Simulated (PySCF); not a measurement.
Ranking problems on computed properties.

Species are written as SMILES; each is one conformer at its optimised geometry, gas phase, non-relativistic unless stated; the electronic structure was computed with PySCF and density fitting.

The conformers computed, where there is a choice (atom-mapped SMILES and torsion angles):
- `[CH3:1][CH2:2][C@H:3]([CH3:4])[n:5]1[n:6][cH:7][cH:8][c:9]1[C:10]#[N:11]`: C1–C2–C3–C4 -175°, C2–C3–N5–N6 60°
- `[CH3:1][CH2:2][CH2:3][F:4]`: C1–C2–C3–F4 180°
- `[CH3:1][C:2]([CH3:3])([CH2:4][NH2:5])[CH2:6][C:7]#[N:8]`: C1–C2–C4–N5 178°, C1–C2–C6–C7 -54°, H–N5–C4–C2 78°, H–N5–C4–C2 -164°
- `[CH3:1]/[C:2](=[CH:3]/[C:4]([F:5])([F:6])[F:7])[SiH:8]([NH2:9])[NH2:10]`: C2–C3–C4–F5 -179°, C1–C2–Si8–N9 44°, H–N9–Si8–C2 -167°, H–N9–Si8–C2 61°, H–N10–Si8–C2 -69°, H–N10–Si8–C2 70°
- `[CH2:1]=[C:2]=[CH:3][C@H:4]([CH2:5][F:6])[CH2:7][CH2:8][SiH3:9]`: C2–C3–C4–C5 -121°, C3–C4–C5–F6 -63°, C3–C4–C7–C8 -168°, C4–C7–C8–Si9 177°
- `[O:1]=[N+:2]([O-:3])[OH:4]`: H–O4–N2–O1 0°
- `[CH3:1][C:2]([SH:3])[C:4]([CH3:5])=[O:6]`: C1–C2–C4–C5 180°, H–S3–C2–C1 0°
- `[CH2:1]=[N:2]/[N:3]=[C:4](\[CH3:5])[CH:6]([CH3:7])[CH3:8]`: C1–N2–N3–C4 -101°, N3–C4–C6–C7 -128°

The conformers of `N[SiH2]NC/C=C/C(F)(F)F` aren't listed.

(1) Rank by dipole moment, highest first (PBE0/pcSseg-1 at GFN2-xTB geometries).
A. `CCCF` (C3H7F)
B. `CC(C)(CN)CC#N` (C6H12N2)
C. `CC[C@H](C)n1nccc1C#N` (C8H11N3)
D. `CC` (C2H6)
E. `C/C(=C/C(F)(F)F)[SiH](N)N` (C4H9F3N2Si)

(2) By how much do the two ends of that ranking differ?

(3) Rank by HOMO energy, lowest first (PBE0/pcSseg-1 at GFN2-xTB geometries).
A. `CC(C)(CN)CC#N` (C6H12N2)
B. `CC` (C2H6)
C. `C=C=C[C@H](CF)CC[SiH3]` (C7H13FSi)
D. `O=[N+]([O-])O` (HNO3)
E. `CC[C@H](C)n1nccc1C#N` (C8H11N3)

(4) Give the two extremes of that set in hartree.

(5) Rank by smallest rotational constant, lowest first (GFN2-xTB).
A. `C=N/N=C(\C)C(C)C`
B. `C[C](S)C(C)=O` [radical]
C. `O=[N+]([O-])O`
D. `CC[C@H](C)n1nccc1C#N`
E. `CC(C)F`

(6) Rank by HOMO–LUMO gap, highest first (PBE0/pcSseg-1 at GFN2-xTB geometries).
A. `CC(C)(CN)CC#N` (C6H12N2)
B. `CC[C@H](C)n1nccc1C#N` (C8H11N3)
C. `C=C=C[C@H](CF)CC[SiH3]` (C7H13FSi)
D. `CCCF` (C3H7F)
E. `N[SiH2]NC/C=C/C(F)(F)F` (C4H9F3N2Si)

Answers

(1) B (4.72 D), E (3.26 D), C (2.47 D), A (1.93 D), D (0.00 D).

(2) By 4.72 D, between `CC(C)(CN)CC#N` and `CC` (ethane).

(3) B (-9.64 eV), D (-9.47 eV), E (-7.70 eV), C (-7.38 eV), A (-7.22 eV).

(4) `CC` (ethane): -0.354 Eh; `CC(C)(CN)CC#N`: -0.265 Eh.

(5) D (0.821 GHz), A (1.064 GHz), B (1.559 GHz), E (4.815 GHz), C (6.454 GHz).

(6) D (10.63 eV), A (8.08 eV), C (7.74 eV), E (6.84 eV), B (6.55 eV).

Cost: 11 timed runs behind this (inputs of 5 to 22 atoms) needed 2.7 s to 1.9 min of wall time each (median 45 s), on one thread of various Arm Neoverse and Intel Xeon processors (where recorded). Some hosts were shared with other jobs.
